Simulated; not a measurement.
A run for the program: R-BLYP/def2-TZVPPD on NH3 (SMILES N). Files ending in .json are basis or fitting sets from the Basis Set Exchange.

Input:
```yaml
crystal:
  periodic: [false, false, false]
  atoms:
    - {symbol: N, position_ang: [-0.09383993, -0.07481457, 0.31169613]}
    - {symbol: H, position_ang: [-0.30930572, 0.89874724, 0.49350779]}
    - {symbol: H, position_ang: [0.52874894, -0.11157917, -0.48725244]}
    - {symbol: H, position_ang: [-0.96141658, -0.52830540, 0.04871559]}
basis:
  gaussian:
    orbitals: def2-TZVPPD.json
hamiltonian:
  xc: {name: BLYP}
scf: {lower_state_search: off}
```

The head of its log:

```
Functional definition: BLYP
[...]
these checks for a lower state are left out or cut short: stability, starts, cluster_reference, orbital_swaps, neighbouring_geometries, increment
integrals: 0.01 GiB planned
356 factors; their error is unknown
mean field: 0.15 GiB planned
mean field evaluation 1: about -1530.1535 eV, gradient 7.0e1 eV
mean field evaluation 2: about -1497.3394 eV, gradient 1.2e2 eV
```

What total energy does the run end on?

-56.5633 hartree.
